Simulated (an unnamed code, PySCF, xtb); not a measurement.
Donors bound to Ga(Cl)3. Isolated molecules, 0 K electronic values unless said otherwise. One relaxed conformer stands for each flexible species; it need not be the lowest. Strings in code marks are SMILES.

Quantity: electronic binding energy of the ligand (relaxed singlet parts, no counterpoise or zero-point term), in eV.

Level 1: frozen-core CCSD(T)/cc-pVTZ // PBE-D3(BJ)/def2-SVP (unnamed code)
Level 2: PBE-D3(BJ)/def2-TZVP // PBE-D3(BJ)/def2-SVP (PySCF)
Level 3: HF/cc-pVTZ // PBE-D3(BJ)/def2-SVP (unnamed code)
Level 4: GFN2-xTB (xtb)

```csv
species,level 1,level 2,level 3,level 4
NH3: [Ga(Cl)3(NH3)],1.56,1.41,1.38,1.08
CH3OH: [Ga(Cl)3(CH3OH)],1.17,1.00,0.93,0.94
H2O: [Ga(Cl)3(H2O)],1.01,0.90,0.81,0.90
CH3CN: [Ga(Cl)3(CH3CN)],1.05,0.89,0.90,0.99
O(CH3)2: [Ga(Cl)3(O(CH3)2)],1.27,1.03,0.91,0.95
```
